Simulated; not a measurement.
Cubic perovskite KNbO₃ (cubic high-temperature phase), treated with RPBE (PAW).

Settings: plane-wave cutoff 520 eV, 8×8×8 k mesh, Fermi–Dirac smearing 0.01 eV, no spin polarisation, scalar-relativistic PAW data made under PBE.

Energies at three volumes about the minimum:

```tsv
V (Å³/atom)	E − E_lowest (meV/atom)
13.102	2.82
13.369	0.00
13.637	2.61
```

### Question
Fit a parabola by hand: where is the minimum, what lattice constant follows, and what is the bulk modulus?

### Answer
Slopes: (0.00 − 2.82)/(13.369 − 13.102) = -10.562 and (2.61 − 0.00)/(13.637 − 13.369) = 9.739 meV/Å³. Curvature E″ = 2 × (9.739 − (-10.562))/(13.637 − 13.102) = 75.892 meV/Å⁶. From the middle of the first interval, the slope vanishes at V0 = 13.2355 − (-10.562)/75.892 = 13.375 Å³/atom. B = V0 E″ = 13.375 × 75.892 meV/Å³ × 0.1602 GPa per meV/Å³ = 163 GPa. With 5 atoms in the cube, a = (5 × 13.375)^(1/3) = 4.059 Å. The full Birch–Murnaghan fit to all volumes gives V0 = 13.369 Å³/atom and B0 = 162 GPa.

Note: the relaxation could not lower the start's symmetry, so the cell can be a saddle point above a distorted one.
